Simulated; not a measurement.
What does this script print? It uses an electronic-structure code through its Python package.

Script `relaxed_scan.py`:
```python
"""One bond of AlH3SSi held at set lengths while the rest relaxes."""

import warnings

import dft as az
import numpy as np

warnings.simplefilter("ignore", az.DeckWarning)

geometry_ang = [
    ("Al", (-1.2118, -0.6658, -0.3347)),
    ("Si", (0.7725, 0.2666, 0.412)),
    ("S", (-0.8488, 1.6168, -0.0197)),
    ("H", (-1.5823, -1.7807, -1.3619)),
    ("H", (1.8645, 0.3472, -0.5923)),
    ("H", (1.0481, 0.1518, 1.8505)),
]
mol = az.Crystal.molecule()
for symbol, xyz in geometry_ang:
    mol = mol.atom(symbol, xyz)

job = (
    mol.calculation()
    .basis(gaussian="def2-SVP")
    .functional("pbe", dispersion="d3bj")
)
symbols = [site.symbol for site in mol.cartesian_sites]
pairs = [(0, 1), (0, 2), (0, 3), (1, 2), (1, 4), (1, 5)]
print("held (A)   E (eV)        ", "  ".join(f"{symbols[i]}{i}-{symbols[j]}{j}" for i, j in pairs))
for length in [1.98, 2.15, 2.33, 2.58, 2.91]:
    report = job.relax(constraints=[az.DistanceConstraint((1, 2), at=length)], force_tolerance=0.02, max_steps=60).run().report
    xyz = np.array(report["positions_ang"])
    print(f"{length:6.2f} {report['free_energy_ev']:14.5f}  ", "  ".join(f"{np.linalg.norm(xyz[i] - xyz[j]):.3f}" for i, j in pairs))
```

```console
$ python relaxed_scan.py
held (A)   E (eV)         Al0-Si1  Al0-S2  Al0-H3  Si1-S2  Si1-H4  Si1-H5
  1.98   -25338.49899   2.323  2.251  1.589  1.980  1.508  1.509
  2.15   -25338.92013   2.329  2.209  1.587  2.150  1.506  1.506
  2.33   -25338.93852   2.346  2.182  1.588  2.330  1.506  1.505
  2.58   -25338.68144   2.377  2.152  1.587  2.580  1.506  1.507
  2.91   -25338.25921   2.429  2.126  1.589  2.910  1.509  1.509
```

Total energies depend on the basis set; only differences at equal settings carry meaning. The energies are electronic: no zero-point or thermal terms, and the basis set is short of its limit. The script silences the warnings on its input, which a real study should read. The whole script took 82 s on 1 thread of Arm Neoverse V1, with other jobs on the host, peak memory 0.21 GiB.
